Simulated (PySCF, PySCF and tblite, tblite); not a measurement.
# piperazine (C₄H₁₀N₂): a scan of pyramidal angle, part 3 of 4

PySCF and tblite. Atoms count from 0. The steps go on from the part before.

### Step 14. Couplings, coordinate held at 42.2: B3LYP/pcJ-1+6-31G*

What the job is given:

```
{"job": {"kind": "j", "xc": "B3LYP", "basis": {"default": "6-31G*", "H": "pcJ-1", "N": "pcJ-1"}, "nuclei": ["H", "N"], "every": 2, "pop": false}, "charge": 0, "multiplicity": 1}
C      1.243221     0.743041     0.092852
C      1.125272    -0.780209    -0.031032
N     -0.065112    -1.224491     0.707983
C     -1.224139    -0.618354     0.037352
C     -1.125046     0.906198     0.162123
N      0.084113     1.431330    -0.446742
H      2.137409     1.099102    -0.422479
H      1.314891     1.004691     1.151576
H      1.072049    -1.054845    -1.098881
H      2.003999    -1.259487     0.407601
H     -0.140323    -2.211584     0.460404
H     -2.133214    -0.974547     0.528200
H     -1.270721    -0.893363    -1.030831
H     -1.990349     1.383124    -0.302272
H     -1.098618     1.171324     1.222212
H      0.044593     1.283771    -1.453331
```

The log of the run:

```text
coarse grid: 12672 points
cycle   1  E = -267.9099963644  dE =  6.519e-01  |g| = 4.533e-01  |ddm| = 3.161e+00
cycle   2  E = -267.8846659085  dE =  2.533e-02  |g| = 5.789e-01  |ddm| = 1.044e+00
cycle   3  E = -267.9612418173  dE = -7.658e-02  |g| = 7.426e-02  |ddm| = 5.881e-01
cycle   4  E = -267.9621864055  dE = -9.446e-04  |g| = 2.333e-02  |ddm| = 6.544e-02
cycle   5  E = -267.9622838342  dE = -9.743e-05  |g| = 9.871e-03  |ddm| = 2.204e-02
cycle   6  E = -267.9623041485  dE = -2.031e-05  |g| = 8.291e-04  |ddm| = 8.051e-03
cycle   7  E = -267.9623043108  dE = -1.623e-07  |g| = 2.959e-04  |ddm| = 1.253e-03
final grid: 120536 points
cycle   8  E = -267.9444420922  dE = -5.406e-05  |g| = 6.722e-03  |ddm| = 2.296e-02
cycle   9  E = -267.9444354828  dE =  6.609e-06  |g| = 8.499e-03  |ddm| = 1.398e-02
cycle  10  E = -267.9444535951  dE = -1.811e-05  |g| = 5.681e-04  |ddm| = 7.899e-03
cycle  11  E = -267.9444536458  dE = -5.068e-08  |g| = 2.564e-04  |ddm| = 6.478e-04
cycle  12  E = -267.9444536573  dE = -1.153e-08  |g| = 9.308e-05  |ddm| = 2.190e-04
cycle  13  E = -267.9444536590  dE = -1.684e-09  |g| = 3.559e-06  |ddm| = 7.135e-05
cycle  14  E = -267.9444536590  dE = -3.411e-12  |g| = 1.776e-06  |ddm| = 6.843e-06
converged SCF energy = -267.9444536590

Indirect spin-spin couplings (Hz)
  i      j    bonds     total        FC       PSO       DSO        SD
  2 N    5 N    3      0.296     0.338    -0.037    -0.002    -0.003
  2 N    6 H    3     -4.975    -5.079    -0.067     0.180    -0.010
  2 N    7 H    3     -1.548    -1.531     0.033    -0.061     0.011
  2 N    8 H    2      0.653     0.672    -0.135     0.079     0.037
  2 N    9 H    2     -2.918    -2.905    -0.069     0.040     0.016
  2 N   10 H    1    -57.468   -54.041    -2.983    -0.360    -0.084
  2 N   11 H    2     -2.915    -2.902    -0.069     0.040     0.016
  2 N   12 H    2      0.650     0.669    -0.135     0.079     0.037
  2 N   13 H    3     -4.976    -5.080    -0.067     0.180    -0.010
  2 N   14 H    3     -1.549    -1.532     0.033    -0.061     0.011
  5 N    6 H    2     -2.385    -2.354    -0.085     0.044     0.010
  5 N    7 H    2     -3.194    -3.114    -0.102     0.018     0.005
  5 N    8 H    3     -0.939    -0.920    -0.030    -0.003     0.014
  5 N    9 H    3     -1.364    -1.521    -0.016     0.188    -0.015
  5 N   10 H    4     -0.526    -0.604    -0.135     0.198     0.016
  5 N   11 H    3     -1.365    -1.522    -0.016     0.188    -0.015
  5 N   12 H    3     -0.939    -0.920    -0.030    -0.003     0.014
  5 N   13 H    2     -2.380    -2.348    -0.085     0.044     0.010
  5 N   14 H    2     -3.196    -3.116    -0.102     0.018     0.005
  5 N   15 H    1    -66.578   -62.949    -3.021    -0.407    -0.201
  6 H    7 H    2    -14.424   -13.865     1.540    -2.099         -
  6 H    8 H    3      2.290     2.381     0.091    -0.182         -
  6 H    9 H    3      2.244     2.387     0.172    -0.315         -
  6 H   10 H    4      1.833     2.242     1.641    -2.051         -
  6 H   11 H    5      0.274     0.813     1.376    -1.915         -
  6 H   12 H    5     -0.344    -0.009     0.821    -1.156         -
  6 H   13 H    4      0.803     1.197     1.572    -1.967         -
  6 H   14 H    4     -0.375     0.088     1.262    -1.725         -
  6 H   15 H    3      3.255     3.238     0.254    -0.237         -
  7 H    8 H    3     10.536    11.477     1.743    -2.683         -
  7 H    9 H    3      2.544     2.627     0.088    -0.170         -
  7 H   10 H    4     -0.596    -0.397     1.841    -2.039         -
  7 H   11 H    5     -0.366    -0.018     0.870    -1.217         -
  7 H   12 H    5     -0.518    -0.047     1.216    -1.687         -
  7 H   13 H    4     -0.374     0.089     1.263    -1.726         -
  7 H   15 H    3     14.217    14.715     3.022    -3.521         -
  8 H    9 H    2    -11.111   -10.621     1.508    -1.998         -
  8 H   10 H    3      3.064     3.077    -0.145     0.131         -
  8 H   11 H    4     -0.930    -0.462     1.179    -1.647         -
  8 H   12 H    4      0.209    -0.307    -1.501     2.017         -
  8 H   13 H    5     -0.344    -0.009     0.821    -1.156         -
  8 H   14 H    5     -0.517    -0.046     1.216    -1.687         -
  9 H   10 H    3      3.007     3.117     0.343    -0.453         -
  9 H   11 H    4      1.025     1.438     1.565    -1.978         -
  9 H   12 H    4     -0.930    -0.462     1.179    -1.647         -
  9 H   13 H    5      0.274     0.813     1.376    -1.915         -
  9 H   14 H    5     -0.366    -0.018     0.870    -1.217         -
  9 H   15 H    4     -1.124    -0.623     1.190    -1.690         -
 10 H   11 H    3      3.011     3.121     0.342    -0.453         -
 10 H   12 H    3      3.063     3.076    -0.145     0.131         -
 10 H   13 H    4      1.830     2.240     1.641    -2.051         -
 10 H   14 H    4     -0.597    -0.398     1.840    -2.039         -
 11 H   12 H    2    -11.091   -10.600     1.509    -1.999         -
 11 H   13 H    3      2.247     2.390     0.172    -0.315         -
 11 H   14 H    3      2.539     2.622     0.088    -0.171         -
 11 H   15 H    4     -1.123    -0.622     1.190    -1.690         -
 12 H   13 H    3      2.292     2.382     0.090    -0.181         -
 12 H   14 H    3     10.541    11.481     1.743    -2.683         -
 13 H   14 H    2    -14.409   -13.850     1.541    -2.100         -
 13 H   15 H    3      3.258     3.240     0.253    -0.236         -
 14 H   15 H    3     14.214    14.712     3.022    -3.520         -
```

Wall time 55 s (1 thread of Arm Neoverse N1, shared host); peak memory 0.9 GiB.

This run: HOMO -5.89 eV, LUMO 1.09 eV; dipole 2.08 D.

### Step 15. Couplings, coordinate held at 0.1: B3LYP/pcJ-1+6-31G*

What the job is given:

```
{"job": {"kind": "j", "xc": "B3LYP", "basis": {"default": "6-31G*", "H": "pcJ-1", "N": "pcJ-1"}, "nuclei": ["H", "N"], "every": 2, "pop": false}, "charge": 0, "multiplicity": 1}
C      1.252890     0.724937     0.094006
C      1.165651    -0.796765    -0.123699
N     -0.075795    -1.285213     0.398830
C     -1.269083    -0.631137    -0.049504
C     -1.136607     0.887486     0.166884
N      0.083063     1.419623    -0.419747
H      2.140193     1.132162    -0.395543
H      1.312614     0.936383     1.165449
H      1.235248    -1.001041    -1.209883
H      1.996321    -1.300924     0.370879
H     -0.108067    -2.045829     1.042435
H     -2.128993    -1.020927     0.495887
H     -1.430798    -0.819223    -1.128699
H     -1.989068     1.412718    -0.269238
H     -1.102537     1.100700     1.238982
H      0.043434     1.294169    -1.429028
```

The log of the run:

```text
coarse grid: 12672 points
cycle   1  E = -267.9045182330  dE =  7.006e-01  |g| = 4.645e-01  |ddm| = 3.208e+00
cycle   2  E = -267.8736724355  dE =  3.085e-02  |g| = 6.118e-01  |ddm| = 1.098e+00
cycle   3  E = -267.9580054535  dE = -8.433e-02  |g| = 6.507e-02  |ddm| = 6.309e-01
cycle   4  E = -267.9587404635  dE = -7.350e-04  |g| = 2.205e-02  |ddm| = 6.608e-02
cycle   5  E = -267.9588300823  dE = -8.962e-05  |g| = 9.331e-03  |ddm| = 2.173e-02
cycle   6  E = -267.9588483681  dE = -1.829e-05  |g| = 5.394e-04  |ddm| = 7.680e-03
cycle   7  E = -267.9588484292  dE = -6.109e-08  |g| = 2.044e-04  |ddm| = 7.482e-04
final grid: 120536 points
cycle   8  E = -267.9408145193  dE = -5.190e-05  |g| = 6.738e-03  |ddm| = 2.444e-02
cycle   9  E = -267.9408076085  dE =  6.911e-06  |g| = 8.634e-03  |ddm| = 1.462e-02
cycle  10  E = -267.9408259312  dE = -1.832e-05  |g| = 6.126e-04  |ddm| = 8.197e-03
cycle  11  E = -267.9408259855  dE = -5.425e-08  |g| = 3.129e-04  |ddm| = 6.930e-04
cycle  12  E = -267.9408260041  dE = -1.862e-08  |g| = 7.080e-05  |ddm| = 2.458e-04
cycle  13  E = -267.9408260050  dE = -9.680e-10  |g| = 3.736e-06  |ddm| = 6.735e-05
converged SCF energy = -267.9408260050

Indirect spin-spin couplings (Hz)
  i      j    bonds     total        FC       PSO       DSO        SD
  2 N    5 N    3      0.269     0.297    -0.021    -0.000    -0.006
  2 N    6 H    3     -4.361    -4.497    -0.042     0.180    -0.001
  2 N    7 H    3     -0.708    -0.716     0.052    -0.022    -0.023
  2 N    8 H    2     -0.892    -0.835    -0.129     0.038     0.034
  2 N    9 H    2      0.935     1.024    -0.130     0.045    -0.004
  2 N   10 H    1   -106.167  -102.239    -2.984    -0.441    -0.503
  2 N   11 H    2      0.932     1.021    -0.130     0.045    -0.004
  2 N   12 H    2     -0.887    -0.830    -0.129     0.037     0.034
  2 N   13 H    3     -4.355    -4.491    -0.042     0.180    -0.001
  2 N   14 H    3     -0.708    -0.716     0.052    -0.022    -0.023
  5 N    6 H    2     -2.921    -2.887    -0.086     0.040     0.013
  5 N    7 H    2     -2.963    -2.873    -0.106     0.017    -0.001
  5 N    8 H    3     -1.419    -1.385    -0.051     0.007     0.010
  5 N    9 H    3     -1.231    -1.384    -0.017     0.188    -0.018
  5 N   11 H    3     -1.229    -1.382    -0.017     0.188    -0.018
  5 N   12 H    3     -1.419    -1.385    -0.051     0.007     0.010
  5 N   13 H    2     -2.929    -2.896    -0.086     0.040     0.013
  5 N   14 H    2     -2.969    -2.878    -0.106     0.017    -0.001
  5 N   15 H    1    -66.022   -62.378    -3.028    -0.408    -0.207
  6 H    7 H    2    -13.798   -13.250     1.535    -2.084         -
  6 H    8 H    3      2.575     2.579     0.009    -0.013         -
  6 H    9 H    3      1.191     1.391     0.296    -0.497         -
  6 H   10 H    4      0.328     0.754     1.712    -2.138         -
  6 H   11 H    5      0.317     0.848     1.360    -1.891         -
  6 H   12 H    5     -0.390    -0.049     0.879    -1.220         -
  6 H   14 H    4     -0.437     0.008     1.240    -1.685         -
  6 H   15 H    3      2.864     2.839     0.287    -0.262         -
  7 H    8 H    3     10.556    11.465     1.745    -2.654         -
  7 H    9 H    3      3.496     3.534     0.036    -0.074         -
  7 H   10 H    4     -0.362    -0.265     0.764    -0.861         -
  7 H   11 H    5     -0.339    -0.012     0.779    -1.107         -
  7 H   12 H    5     -0.513    -0.052     1.229    -1.689         -
  7 H   13 H    4     -0.437     0.008     1.239    -1.684         -
  7 H   15 H    3     14.074    14.568     3.018    -3.512         -
  8 H    9 H    2    -13.560   -13.068     1.502    -1.994         -
  8 H   10 H    3      1.374     1.688     2.357    -2.671         -
  8 H   11 H    4     -0.847    -0.387     1.297    -1.757         -
  8 H   12 H    4      0.556     0.293    -0.905     1.168         -
  8 H   13 H    5     -0.390    -0.049     0.879    -1.220         -
  8 H   14 H    5     -0.512    -0.052     1.229    -1.689         -
  9 H   10 H    3      7.814     7.724     0.213    -0.123         -
  9 H   11 H    4      0.522     0.904     1.503    -1.885         -
  9 H   12 H    4     -0.847    -0.388     1.298    -1.757         -
  9 H   13 H    5      0.317     0.848     1.360    -1.891         -
  9 H   14 H    5     -0.339    -0.011     0.779    -1.106         -
  9 H   15 H    4     -1.109    -0.598     1.238    -1.749         -
 10 H   11 H    3      7.814     7.724     0.212    -0.122         -
 10 H   12 H    3      1.379     1.693     2.358    -2.672         -
 10 H   13 H    4      0.327     0.752     1.712    -2.137         -
 10 H   14 H    4     -0.362    -0.265     0.764    -0.860         -
 11 H   12 H    2    -13.571   -13.079     1.501    -1.993         -
 11 H   13 H    3      1.191     1.391     0.296    -0.496         -
 11 H   14 H    3      3.486     3.524     0.038    -0.076         -
 11 H   15 H    4     -1.107    -0.596     1.238    -1.748         -
 12 H   13 H    3      2.578     2.582     0.009    -0.013         -
 12 H   14 H    3     10.552    11.462     1.745    -2.655         -
 13 H   14 H    2    -13.823   -13.276     1.534    -2.081         -
 13 H   15 H    3      2.867     2.842     0.286    -0.262         -
 14 H   15 H    3     14.066    14.560     3.018    -3.512         -
```

It took 54 s on 1 thread of Arm Neoverse N1, shared host; peak memory 0.9 GiB.

In short: HOMO -5.06 eV, LUMO 1.28 eV; dipole 1.53 D.

### Step 16. Couplings, coordinate held at -42.4: B3LYP/pcJ-1+6-31G*

What the job is given:

```
{"job": {"kind": "j", "xc": "B3LYP", "basis": {"default": "6-31G*", "H": "pcJ-1", "N": "pcJ-1"}, "nuclei": ["H", "N"], "every": 2, "pop": false}, "charge": 0, "multiplicity": 1}
C      1.242729     0.657647     0.121296
C      1.127849    -0.839855    -0.192306
N     -0.087213    -1.453575     0.362122
C     -1.237352    -0.679709    -0.126464
C     -1.132313     0.818069     0.188794
N      0.086951     1.413148    -0.333504
H      2.138660     1.074066    -0.343303
H      1.318935     0.799607     1.205865
H      1.111024    -0.990963    -1.277388
H      1.990808    -1.376465     0.210548
H     -0.041705    -1.186457     1.348480
H     -2.140927    -1.097435     0.324976
H     -1.300609    -0.827078    -1.210360
H     -1.988950     1.353223    -0.225595
H     -1.126967     0.963802     1.275634
H      0.057350     1.400309    -1.350046
```

The log of the run:

```text
coarse grid: 12672 points
cycle   1  E = -267.9115163546  dE =  6.462e-01  |g| = 4.434e-01  |ddm| = 3.159e+00
cycle   2  E = -267.8986527935  dE =  1.286e-02  |g| = 5.237e-01  |ddm| = 1.012e+00
cycle   3  E = -267.9602862500  dE = -6.163e-02  |g| = 8.080e-02  |ddm| = 5.348e-01
cycle   4  E = -267.9614450835  dE = -1.159e-03  |g| = 2.160e-02  |ddm| = 7.040e-02
cycle   5  E = -267.9615243434  dE = -7.926e-05  |g| = 1.041e-02  |ddm| = 2.196e-02
cycle   6  E = -267.9615477891  dE = -2.345e-05  |g| = 5.826e-04  |ddm| = 8.383e-03
cycle   7  E = -267.9615478562  dE = -6.703e-08  |g| = 2.464e-04  |ddm| = 6.498e-04
final grid: 120536 points
cycle   8  E = -267.9436025699  dE = -6.318e-05  |g| = 6.619e-03  |ddm| = 2.890e-02
cycle   9  E = -267.9435979974  dE =  4.573e-06  |g| = 7.871e-03  |ddm| = 1.345e-02
cycle  10  E = -267.9436137436  dE = -1.575e-05  |g| = 5.818e-04  |ddm| = 7.343e-03
cycle  11  E = -267.9436138105  dE = -6.689e-08  |g| = 1.241e-04  |ddm| = 6.866e-04
cycle  12  E = -267.9436138125  dE = -2.057e-09  |g| = 7.439e-05  |ddm| = 1.399e-04
cycle  13  E = -267.9436138136  dE = -1.078e-09  |g| = 5.430e-06  |ddm| = 5.889e-05
cycle  14  E = -267.9436138136  dE = -5.343e-12  |g| = 2.119e-06  |ddm| = 7.006e-06
converged SCF energy = -267.9436138136

Indirect spin-spin couplings (Hz)
  i      j    bonds     total        FC       PSO       DSO        SD
  2 N    5 N    3     -0.347    -0.290    -0.037    -0.005    -0.015
  2 N    6 H    3     -0.392    -0.554    -0.013     0.189    -0.015
  2 N    7 H    3     -0.827    -0.800    -0.056     0.009     0.020
  2 N    8 H    2     -2.892    -2.770    -0.135     0.023    -0.010
  2 N    9 H    2     -3.861    -3.834    -0.086     0.039     0.020
  2 N   10 H    1    -55.348   -51.815    -3.040    -0.392    -0.101
  2 N   11 H    2     -3.862    -3.835    -0.086     0.039     0.020
  2 N   12 H    2     -2.884    -2.761    -0.135     0.023    -0.010
  2 N   13 H    3     -0.392    -0.554    -0.013     0.189    -0.015
  2 N   14 H    3     -0.829    -0.802    -0.056     0.008     0.020
  2 N   15 H    4     -0.212    -0.229    -0.095     0.099     0.013
  5 N    6 H    2     -2.424    -2.389    -0.089     0.043     0.011
  5 N    7 H    2     -3.328    -3.232    -0.114     0.016     0.002
  5 N    8 H    3     -0.685    -0.663    -0.036     0.004     0.010
  5 N    9 H    3     -0.962    -1.120    -0.013     0.187    -0.016
  5 N   10 H    4     -0.397    -0.379    -0.064     0.042     0.005
  5 N   11 H    3     -0.961    -1.120    -0.013     0.187    -0.016
  5 N   12 H    3     -0.689    -0.667    -0.036     0.004     0.011
  5 N   13 H    2     -2.428    -2.392    -0.089     0.043     0.011
  5 N   14 H    2     -3.327    -3.231    -0.114     0.016     0.001
  5 N   15 H    1    -67.155   -63.543    -2.997    -0.405    -0.209
  6 H    7 H    2    -14.817   -14.299     1.501    -2.018         -
  6 H    8 H    3      2.959     3.038     0.088    -0.167         -
  6 H    9 H    3      1.351     1.509     0.209    -0.367         -
  6 H   10 H    4     -1.080    -0.551     1.070    -1.599         -
  6 H   11 H    5      0.700     1.241     1.363    -1.903         -
  6 H   12 H    5     -0.333     0.011     0.823    -1.167         -
  6 H   13 H    4      0.517     0.913     1.560    -1.955         -
  6 H   14 H    4     -0.382     0.076     1.265    -1.722         -
  6 H   15 H    3      3.267     3.240     0.238    -0.210         -
  7 H    8 H    3     11.206    12.164     1.730    -2.688         -
  7 H    9 H    3      2.858     2.934     0.083    -0.159         -
  7 H   11 H    5     -0.354    -0.006     0.848    -1.196         -
  7 H   12 H    5     -0.456     0.028     1.207    -1.691         -
  7 H   13 H    4     -0.381     0.076     1.265    -1.722         -
  7 H   15 H    3     13.793    14.285     3.007    -3.499         -
  8 H    9 H    2    -14.655   -14.157     1.498    -1.996         -
  8 H   10 H    3     13.082    13.642     2.843    -3.403         -
  8 H   11 H    4     -0.450     0.002     1.236    -1.688         -
  8 H   13 H    5     -0.334     0.011     0.824    -1.169         -
  8 H   14 H    5     -0.456     0.028     1.207    -1.690         -
  9 H   10 H    3      2.016     2.038     0.283    -0.305         -
  9 H   11 H    4      0.390     0.786     1.561    -1.957         -
  9 H   12 H    4     -0.449     0.002     1.236    -1.688         -
  9 H   13 H    5      0.700     1.241     1.363    -1.903         -
  9 H   14 H    5     -0.353    -0.006     0.846    -1.193         -
  9 H   15 H    4     -1.119    -0.615     1.202    -1.707         -
 10 H   11 H    3      2.010     2.032     0.284    -0.307         -
 10 H   12 H    3     13.074    13.634     2.843    -3.403         -
 10 H   13 H    4     -1.080    -0.551     1.069    -1.598         -
 10 H   15 H    5     -0.347    -0.001     1.533    -1.879         -
 11 H   12 H    2    -14.656   -14.158     1.498    -1.996         -
 11 H   13 H    3      1.361     1.518     0.208    -0.365         -
 11 H   14 H    3      2.843     2.920     0.085    -0.162         -
 11 H   15 H    4     -1.119    -0.615     1.201    -1.706         -
 12 H   13 H    3      2.941     3.022     0.090    -0.170         -
 12 H   14 H    3     11.203    12.160     1.730    -2.688         -
 13 H   14 H    2    -14.795   -14.277     1.501    -2.020         -
 13 H   15 H    3      3.259     3.231     0.240    -0.213         -
 14 H   15 H    3     13.801    14.293     3.007    -3.499         -
```

It took 55 s on 1 thread of Arm Neoverse N1, shared host; peak memory 0.9 GiB.

Key values: HOMO -5.51 eV, LUMO 1.26 eV; dipole 0.46 D.

(Part 3 of 4 ends here.)
